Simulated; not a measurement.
**Nudged elastic band run: CH₇BS**

Input:

```yaml
crystal:
  periodic: [false, false, false]
  atoms:
    - { symbol: B, position_ang: [0.141273, 0.006691, 0.158038] }
    - { symbol: H, position_ang: [0.211263, -0.649678, 1.180818] }
    - { symbol: C, position_ang: [1.42197, 0.014832, -0.800046] }
    - { symbol: H, position_ang: [1.493706, -0.984032, -1.263709] }
    - { symbol: H, position_ang: [1.364089, 0.734855, -1.632462] }
    - { symbol: H, position_ang: [2.379547, 0.176016, -0.27718] }
    - { symbol: H, position_ang: [-0.949162, -0.018266, -0.389677] }
    - { symbol: S, position_ang: [0.016511, 1.964127, 0.893755] }
    - { symbol: H, position_ang: [1.063684, 2.017332, 1.754426] }
    - { symbol: H, position_ang: [-0.878081, 1.803223, 1.898337] }
basis:
  gaussian: { orbitals: cc-pVDZ }
hamiltonian:
  xc: r2scanh
  dispersion: d4
neb:
  order_check: false
  images: 9
  f_tol: 0.05
  max_iterations: 60
  final_atoms:
    - { symbol: B, position_ang: [0.1392841, 1.01774888, -0.42355091] }
    - { symbol: H, position_ang: [-0.49841597, -1.21823342, 2.3093213] }
    - { symbol: C, position_ang: [1.4165481, 0.1830352, -0.74515378] }
    - { symbol: H, position_ang: [1.25099874, -0.86831627, -0.45493665] }
    - { symbol: H, position_ang: [1.57180781, 0.15644279, -1.83734593] }
    - { symbol: H, position_ang: [2.342831, 0.53427737, -0.27033457] }
    - { symbol: H, position_ang: [-0.9386168, 0.72430915, -0.87761126] }
    - { symbol: S, position_ang: [0.08777962, 2.47357456, 0.62301459] }
    - { symbol: H, position_ang: [1.400762, 2.52564953, 0.96164847] }
    - { symbol: H, position_ang: [-0.5081786, -0.46338779, 2.23724874] }
  initial_path:
    images:
      - { positions_ang: [[0.141273, 0.006691, 0.158038], [0.211263, -0.649678, 1.180818], [1.42197, 0.014832, -0.800046], [1.493706, -0.984032, -1.263709], [1.364089, 0.734855, -1.632462], [2.379547, 0.176016, -0.27718], [-0.949162, -0.018266, -0.389677], [0.016511, 1.964127, 0.893755], [1.063684, 2.017332, 1.754426], [-0.878081, 1.803223, 1.898337]] }
      - { positions_ang: [[0.10814859, 0.01333376, 0.12171694], [0.16160664, -0.52369247, 1.24769934], [1.41075419, 0.01147939, -0.80291091], [1.52331201, -0.99855141, -1.21563141], [1.34410734, 0.69788819, -1.6603651], [2.33517251, 0.23514217, -0.26118946], [-0.96903157, 0.00881026, -0.43663633], [0.04852099, 1.98721399, 0.86466431], [0.99489784, 2.02181269, 1.81112866], [-0.69268854, 1.61166344, 1.85382395]] }
      - { positions_ang: [[0.07502418, 0.01997652, 0.08539589], [0.11195028, -0.39770694, 1.31458067], [1.39953839, 0.00812678, -0.80577582], [1.55291801, -1.01307082, -1.16755381], [1.32412567, 0.66092137, -1.6882682], [2.29079801, 0.29426833, -0.24519893], [-0.98890114, 0.03588652, -0.48359565], [0.08053099, 2.01030098, 0.83557362], [0.92611169, 2.02629337, 1.86783133], [-0.50729607, 1.42010388, 1.8093109]] }
      - { positions_ang: [[0.04189977, 0.02661929, 0.04907483], [0.06229392, -0.27172142, 1.38146201], [1.38832258, 0.00477417, -0.80864074], [1.58252402, -1.02759023, -1.11947622], [1.30414401, 0.62395456, -1.71617129], [2.24642352, 0.3533945, -0.22920839], [-1.00877071, 0.06296279, -0.53055498], [0.11254098, 2.03338797, 0.80648293], [0.85732553, 2.03077406, 1.92453399], [-0.32190361, 1.22854432, 1.76479785]] }
      - { positions_ang: [[0.00877536, 0.03326205, 0.01275377], [0.01263756, -0.14573589, 1.44834335], [1.37710677, 0.00142156, -0.81150565], [1.61213002, -1.04210963, -1.07139862], [1.28416235, 0.58698775, -1.74407439], [2.20204903, 0.41252066, -0.21321785], [-1.02864029, 0.09003905, -0.5775143], [0.14455097, 2.05647496, 0.77739224], [0.78853937, 2.03525474, 1.98123666], [-0.13651114, 1.03698476, 1.7202848]] }
      - { positions_ang: [[-0.02434905, 0.03990481, -0.02356729], [-0.0370188, -0.01975036, 1.51522469], [1.36589096, -0.00193106, -0.81437056], [1.64173603, -1.05662904, -1.02332103], [1.26418068, 0.55002094, -1.77197749], [2.15767453, 0.47164683, -0.19722732], [-1.04850986, 0.11711531, -0.62447363], [0.17656097, 2.07956195, 0.74830155], [0.71975321, 2.03973543, 2.03793932], [0.04888132, 0.8454252, 1.67577175]] }
      - { positions_ang: [[0.00837758, 0.23547362, -0.10356401], [-0.12929823, -0.25944697, 1.67404401], [1.37602239, 0.03506219, -0.80052721], [1.56358857, -1.01896649, -0.90964415], [1.32570611, 0.47130531, -1.78505118], [2.19470582, 0.48417294, -0.21184877], [-1.02653125, 0.23855408, -0.67510116], [0.1588047, 2.15836447, 0.72324416], [0.85595497, 2.13691825, 1.82268115], [-0.06253066, 0.5836626, 1.78806715]] }
      - { positions_ang: [[0.04110421, 0.43104244, -0.18356074], [-0.22157767, -0.49914358, 1.83286333], [1.38615382, 0.07205544, -0.78668385], [1.48544111, -0.98130393, -0.79596728], [1.38723153, 0.39258968, -1.79812486], [2.23173712, 0.49669904, -0.22647022], [-1.00455263, 0.35999285, -0.72572868], [0.14104843, 2.237167, 0.69818677], [0.99215673, 2.23410107, 1.60742298], [-0.17394265, 0.3219, 1.90036254]] }
      - { positions_ang: [[0.07383084, 0.62661125, -0.26355746], [-0.3138571, -0.7388402, 1.99168265], [1.39628525, 0.10904869, -0.77284049], [1.40729366, -0.94364138, -0.6822904], [1.44875696, 0.31387405, -1.81119855], [2.26876841, 0.50922515, -0.24109167], [-0.98257402, 0.48143161, -0.77635621], [0.12329216, 2.31596952, 0.67312938], [1.12835849, 2.33128389, 1.39216481], [-0.28535463, 0.0601374, 2.01265794]] }
      - { positions_ang: [[0.10655747, 0.82218006, -0.34355418], [-0.40613654, -0.97853681, 2.15050198], [1.40641667, 0.14604194, -0.75899714], [1.3291462, -0.90597882, -0.56861352], [1.51028239, 0.23515842, -1.82427224], [2.3057997, 0.52175126, -0.25571312], [-0.96059541, 0.60287038, -0.82698374], [0.10553589, 2.39477204, 0.64807199], [1.26456024, 2.42846671, 1.17690664], [-0.39676662, -0.20162519, 2.12495334]] }
      - { positions_ang: [[0.1392841, 1.01774888, -0.42355091], [-0.49841597, -1.21823342, 2.3093213], [1.4165481, 0.1830352, -0.74515378], [1.25099874, -0.86831627, -0.45493665], [1.57180781, 0.15644279, -1.83734593], [2.342831, 0.53427737, -0.27033457], [-0.9386168, 0.72430915, -0.87761126], [0.08777962, 2.47357456, 0.62301459], [1.400762, 2.52564953, 0.96164847], [-0.5081786, -0.46338779, 2.23724874]] }
```

Command:

```bash
$ dft run input.yaml --threads 2 --pin off --max-ram 3072MiB --backend cpu --events-out ev --progress --plain --runs-dir out
```

Output, in part (warnings, iteration lines, the closing report on the highest movable image, with atoms numbered from 0):

```
NEB end point (image 0): max|allowed force component| = 1.445e-2 eV/Å (the criterion of neb.relax_end_points is 1.000e-2)
NEB end point (image 10): max|allowed force component| = 5.495e-3 eV/Å (the criterion of neb.relax_end_points is 1.000e-2)
NEB iter   1: max|band force component| = 4.466e0 eV/Å  barrier→ = 3.0893 eV  barrier← = 3.5566 eV  Δτ_max = 0.2000 Å  (277 SCF iters)
NEB iter   2: max|band force component| = 2.286e0 eV/Å  barrier→ = 1.9047 eV  barrier← = 2.3720 eV  Δτ_max = 0.2000 Å  (242 SCF iters)
NEB iter   3: max|band force component| = 1.665e0 eV/Å  barrier→ = 1.0120 eV  barrier← = 1.4793 eV  Δτ_max = 0.2000 Å  (233 SCF iters)
NEB iter   4: max|band force component| = 2.581e0 eV/Å  barrier→ = 0.8933 eV  barrier← = 1.3606 eV  Δτ_max = 0.1004 Å  (239 SCF iters)
NEB iter   5: max|band force component| = 9.736e-1 eV/Å  barrier→ = 0.6367 eV  barrier← = 1.1040 eV  Δτ_max = 0.1990 Å  (236 SCF iters)
NEB iter   6: max|band force component| = 7.629e-1 eV/Å  barrier→ = 0.5511 eV  barrier← = 1.0184 eV  Δτ_max = 0.1971 Å  (231 SCF iters)
NEB iter   7: max|band force component| = 4.243e-1 eV/Å  barrier→ = 0.5082 eV  barrier← = 0.9756 eV  CI = image 4  Δτ_max = 0.1397 Å  (225 SCF iters)
NEB iter   8: max|band force component| = 2.910e-1 eV/Å  barrier→ = 0.5047 eV  barrier← = 0.9721 eV  CI = image 4  Δτ_max = 0.0563 Å  (223 SCF iters)
NEB iter   9: max|band force component| = 1.282e-1 eV/Å  barrier→ = 0.5036 eV  barrier← = 0.9709 eV  CI = image 4  Δτ_max = 0.0379 Å  (218 SCF iters)
NEB iter  10: max|band force component| = 5.828e-2 eV/Å  barrier→ = 0.5034 eV  barrier← = 0.9707 eV  CI = image 4  Δτ_max = 0.0135 Å  (213 SCF iters)
NEB iter  11: max|band force component| = 3.064e-2 eV/Å  barrier→ = 0.5033 eV  barrier← = 0.9707 eV  CI = image 4  Δτ_max = 0.0000 Å  (429 SCF iters)
Total energy: -12659.95501453 eV, -465.2447655584 hartree
Atom 0 at     0.004601     0.246566     0.120611 Å, force     0.001136     0.001133    -0.003085 eV/Å
Atom 1 at    -0.035324    -0.472306     1.193851 Å, force     0.000286     0.003335     0.000947 eV/Å
Atom 2 at     1.372668     0.071144    -0.650172 Å, force     0.000333     0.005492     0.000162 eV/Å
Atom 3 at     1.459128    -0.952290    -1.049092 Å, force    -0.000407    -0.001485    -0.002033 eV/Å
Atom 4 at     1.426908     0.760710    -1.506876 Å, force     0.000994    -0.001175     0.000384 eV/Å
Atom 5 at     2.259428     0.249205    -0.022280 Å, force    -0.001629    -0.002272     0.001113 eV/Å
Atom 6 at    -1.081946     0.120279    -0.385409 Å, force    -0.001014    -0.001660    -0.000533 eV/Å
Atom 7 at    -0.166903     2.137761     0.999770 Å, force    -0.000668    -0.002792    -0.001272 eV/Å
Atom 8 at     1.140789     2.273985     1.328015 Å, force     0.000558     0.000084    -0.000211 eV/Å
Atom 9 at    -0.114550     0.630047     1.493883 Å, force     0.000409    -0.000662     0.004528 eV/Å
Dipole moment:     0.241535    -0.002704     0.205228 e Å
```

It converged. A vibrational analysis at the climbing image gives one clearly imaginary mode, 642i cm⁻¹: a first-order saddle point. The orbitals stay closed-shell, which can raise the energy where a bond breaks towards radicals; this wasn't checked here.

Final band (atoms are numbered from 1 in the order of the input):

| image | path coordinate (Å) | energy (kJ/mol) | B1–H2 (Å) | S8–H10 (Å) | H2–H10 (Å) |
| --- | --- | --- | --- | --- | --- |
| 0 | 0.00 | 0.0 | 1.22 | 1.35 | 2.78 |
| 1 | 0.55 | 2.0 | 1.22 | 1.35 | 2.64 |
| 2 | 1.10 | 11.8 | 1.22 | 1.35 | 2.23 |
| 3 | 1.64 | 31.6 | 1.23 | 1.37 | 1.70 |
| 4 | 2.19 | 48.6 | 1.29 | 1.59 | 1.15 |
| 5 | 2.69 | 18.8 | 1.54 | 2.09 | 0.83 |
| 6 | 3.19 | -10.2 | 2.01 | 2.45 | 0.77 |
| 7 | 3.69 | -33.0 | 2.44 | 2.76 | 0.76 |
| 8 | 4.19 | -42.0 | 2.87 | 3.08 | 0.76 |
| 9 | 4.69 | -44.5 | 3.27 | 3.30 | 0.76 |
| 10 | 5.19 | -45.1 | 3.59 | 3.40 | 0.76 |

Time of the run: 4.2 min on 2 threads of Arm Neoverse V1, on a shared host, peak memory 0.19 GiB.
